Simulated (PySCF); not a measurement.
# Run times of cluster calculations

Single jobs in PySCF with density fitting, those on clusters of several parts including the runs of the parts alone, on shared hosts, each launched as `OMP_NUM_THREADS=1 python cluster_run.py task.json out`; times are rough.

```json
{"system (of a reaction: its main species)": "boron trifluoride and dinitrogen", "parts or species": "2", "job": "vibrations by differences of gradients, PBE0-D3(BJ)/def2-SVPD", "basis functions": "129", "threads × CPU": "1 × AMD EPYC 7R43 64-Core", "wall time": "5.4 min", "peak memory (GiB)": "0.75"}
{"system (of a reaction: its main species)": "SiGe3H10O", "parts or species": "1", "job": "excited states, CAM-B3LYP/def2-SVPD, 6 singlets, 2 triplets, polarisability, ionisation by delta-SCF", "basis functions": "241", "threads × CPU": "1 × AMD EPYC 7R43 64-Core", "wall time": "3.6 min", "peak memory (GiB)": "1.3"}
{"system (of a reaction: its main species)": "C5H13BSi and C2F6Se", "parts or species": "2", "job": "interaction energy with counterpoise and decomposition, PW6B95-D3(BJ)/def2-SVP", "basis functions": "311", "threads × CPU": "1 × AMD EPYC 7R43 64-Core", "wall time": "7.1 min", "peak memory (GiB)": "1.5"}
{"system (of a reaction: its main species)": "C4H12Ge", "parts or species": "1", "job": "NMR shieldings, PBE0/pcSseg-1, charges and field gradients", "basis functions": "169", "threads × CPU": "1 × AMD EPYC 7R43 64-Core", "wall time": "26 s", "peak memory (GiB)": "0.9"}
{"system (of a reaction: its main species)": "Si4H12N3", "parts or species": "1", "job": "EPR g and hyperfine tensors, BHandHLYP/IGLO-III on N Si, pcH-1 on H", "basis functions": "401", "threads × CPU": "1 × AMD EPYC 7R43 64-Core", "wall time": "3.2 min", "peak memory (GiB)": "1.6"}
```

```tsv
system (of a reaction: its main species)	parts or species	job	basis functions	threads × CPU
SiGeH3SF	1	EPR g and hyperfine tensors, BHandHLYP/IGLO-III on F S Si, def2-TZVP-core on Ge, pcH-1 on H	236	1 × AMD EPYC 7R43 64-Core
SiBH5O2	1	core levels, SCAN, 4 core holes	127	1 × AMD EPYC 7R43 64-Core
C3H10O2Si	1	excited states, CAM-B3LYP/def2-SVPD, 6 singlets, 2 triplets, polarisability, ionisation by delta-SCF	210	1 × AMD EPYC 7R43 64-Core
```

(1) Estimate wall time and peak memory of the jobs in the second table.

Results:

(1) SiGeH3SF, EPR g and hyperfine tensors: 110 s, 0.74 GiB; SiBH5O2, core levels: 19 s, 0.46 GiB; C3H10O2Si, excited states: 3.6 min, 1.1 GiB.
